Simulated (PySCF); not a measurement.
Compound: C4H5FO.
SMILES with atom numbers: `[O:1]=[C:2]1[CH2:3][CH:4]([F:5])[CH2:6]1` (hydrogens: H7, H8 on C3; H9 on C4; H10, H11 on C6)

Geometry (PBE0-D3(BJ)/def2-SVP, Å), atoms numbered from 1 in this order:
```xyz
11
C4H5FO angstrom
O      2.204    0.427    0.422
C      1.054    0.240    0.161
C     -0.130    1.159   -0.120
C     -1.040   -0.050    0.159
F     -2.003   -0.281   -0.779
C      0.169   -1.000    0.104
H     -0.229    2.070    0.488
H     -0.172    1.428   -1.188
H     -1.518   -0.014    1.151
H      0.231   -1.482   -0.886
H      0.302   -1.762    0.886
```

Level: B3LYP/def2-SVPD in PySCF, non-relativistic, on one gas-phase PBE0-D3(BJ)/def2-SVP geometry that isn't relaxed in the solvent. The solvent is an IEF-PCM continuum (Bondi radii, 1.10 Å for H, scaled by 1.2), and excitations are vertical TDDFT with non-equilibrium linear response and a frozen core. The model holds no explicit solvent molecules, cavitation or dispersion.

Gas-phase singlets (H = HOMO, L = LUMO):

| state | E (eV) | λ (nm) | f | leading configurations |
| --- | --- | --- | --- | --- |
| S1 | 4.223 | 294 | 0.000 | H→L 99% |
| S2 | 6.789 | 183 | 0.033 | H→L+1 96% |
| S3 | 6.921 | 179 | 0.003 | H-1→L 99% |
| S4 | 7.165 | 173 | 0.012 | H-2→L 92% |
| S5 | 7.191 | 172 | 0.000 | H→L+2 96% |

How does the list change in tetrahydrofuran (ε = 7.426)?

```csv
state,E (eV),λ (nm),f,leading configurations,change by rank (eV)
S1,4.340,286,0.000,H→L 99%,+0.117
S2,6.787,183,0.001,H-1→L 100%,-0.002
S3,7.056,176,0.051,"H→L+1 88%, H→L+2 11%",+0.135
S4,7.075,175,0.021,H-2→L 95%,-0.090
S5,7.348,169,0.001,"H→L+2 87%, H→L+1 11%",+0.157
```

How does the list change in water (ε = 78.36)?

```
state  E (eV)  λ (nm)      f  leading configurations  change by rank (eV)
   S1   4.370     284  0.000                 H→L 99%               +0.147
   S2   6.758     183  0.001              H-1→L 100%               -0.031
   S3   7.054     176  0.021               H-2→L 96%               +0.133
   S4   7.098     175  0.050    H→L+1 85%, H→L+2 15%               -0.067
   S5   7.381     168  0.002    H→L+2 84%, H→L+1 15%               +0.190
```

The ground-state energy changes by -0.305 eV from gas to water. By how much does the total energy of gas-phase S1 change?

E(S1) = E(S0) + excitation energy, so it changes by -0.305 + 0.147 = -0.158 eV: it is lowered less than the ground state, which is what a blue shift means. This is the vertical state, with the slow part of the continuum still set for S0.

How do the frontier levels move from gas to water?

```
orbital  gas (eV)  solvent (eV)  change (eV)                  Löwdin shares, gas              Löwdin shares, solvent
 LUMO+2      0.82          1.00        +0.18  C2 15 %, H9 13 %, C4 12 %, F5 11 %  O1 20 %, C2 15 %, F5 15 %, C4 13 %
 LUMO+1      0.34          0.74        +0.40  C4 17 %, C6 13 %, C3 13 %, H9 13 %  C4 14 %, C3 13 %, C6 13 %, C2 12 %
   LUMO     -1.36         -1.18        +0.18    C2 35 %, O1 29 %, C3 9 %, C6 9 %    C2 37 %, O1 29 %, C3 8 %, C6 8 %
   HOMO     -7.35         -7.31        +0.04  O1 55 %, C2 13 %, C6 12 %, C3 12 %  O1 52 %, C2 14 %, C6 13 %, C3 13 %
 HOMO-1     -9.46         -9.13        +0.33  F5 29 %, C4 21 %, C6 18 %, C3 18 %  F5 26 %, C4 22 %, C6 19 %, C3 19 %
 HOMO-2     -9.59         -9.30        +0.29  F5 26 %, C4 21 %, H9 13 %, O1 12 %   F5 24 %, C4 23 %, H9 14 %, C3 9 %
 HOMO-3    -10.46        -10.38        +0.08   O1 41 %, C2 17 %, F5 15 %, C3 7 %   O1 38 %, F5 15 %, C2 15 %, C3 9 %
```

The HOMO–LUMO gap goes from 5.98 to 6.13 eV. Rows go by rank; for LUMO+2 the atom shares or the degeneracy differ between the runs, so the row needn't follow one orbital.

Rough CPU time on one thread of a shared machine: about 22 s. This is the whole response run at B3LYP/def2-SVPD in water, SCF included.

Cost: 3 timed runs behind this (TDDFT B3LYP/def2-SVPD; inputs of 11 atoms) took 22 to 79 s of wall time each, on one thread (processor not recorded).
